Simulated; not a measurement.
**One elementary step**

Start structure (BH5O, singlet), relaxed at PBE0-D4/def2-TZVP:

```xyz
7
angstrom
B -0.6090 -0.2303 -0.2862
H -0.3964 -1.3170 -0.7594
H -0.9857 0.6131 -1.0589
H -1.1713 -0.2357 0.7855
H 1.3311 -0.3005 0.7316
O 0.9480 0.3023 0.0843
H 0.8832 1.1680 0.5031
```

The step: BH₃ + H₂O → BH₃O ([BH2][OH]) + H₂; bonds formed: H2–H5; dative contacts that become bonds: B1–O6; bonds broken: B1–H2, H5–O6. Basis: def2-TZVPP and def2-QZVPP; cores frozen in the correlated methods. Extrapolation: Hartree–Fock as exp(−7.88 √X), correlation as X^−2.97. Energies below are by CCSD(T) at an estimated basis limit (MP2 extrapolated from triple and quadruple zeta, plus CCSD(T) − MP2 in triple zeta).

(1) What are the electronic barrier and the energy of the step, from the start structure to the end structure? (An estimate is asked for; the value comes from the calculation.)

The T1 diagnostic stays at or below 0.013.

Answers

(1) The calculation gives: Barrier 102.4 kJ/mol; step energy -67.7 kJ/mol (downhill); reverse barrier, their difference, 170.1 kJ/mol. Barrier and step energy count from the start structure, the reverse barrier from the end structure.

The saddle point: One imaginary mode of 1341i cm⁻¹.
| pair | start (Å) | saddle (Å) | end (Å) |
| --- | --- | --- | --- |
| B1–O6 | 1.69 | 1.58 | 1.35 |
| H2–H5 | 2.50 | 1.03 | 0.75 |
| B1–H2 | 1.20 | 1.33 | 3.12 |
| H5–O6 | 0.96 | 1.26 | 3.41 |

Zero-point energy (harmonic, PBE0-D4): ZPE is 146.0 kJ/mol at the start and 135.1 kJ/mol at the saddle, so the barrier goes from 102.4 to 91.6 kJ/mol.

First-order rate constant out of the start structure at 698 K by transition-state theory, with harmonic vibrational free energies alone and no tunnelling: ΔA‡ = 99.7 kJ/mol, so k = (kB T/h) exp(−ΔA‡/kB T) ≈ 10^6 s⁻¹ (an order of magnitude at best: rotation, the number of equivalent paths and anharmonicity are left out).

The step is the kind of ligand exchange by which a precursor binds to a hydroxyl group, or is hydrolysed, in atomic layer deposition of oxides.

Labels in which every atom is bracketed show which atoms are joined, not bond orders.

For scale, one of the runs: CCSD(T)/def2-TZVPP, 132 basis functions, launched by `dft run in.yaml --threads 2 --pin off --events-out ev --progress --plain --max-ram 4352MiB`. Hardware: 2 CPU threads of an Arm Neoverse V1, shared host. Wall time 6 s; peak host memory 0.68 GiB.
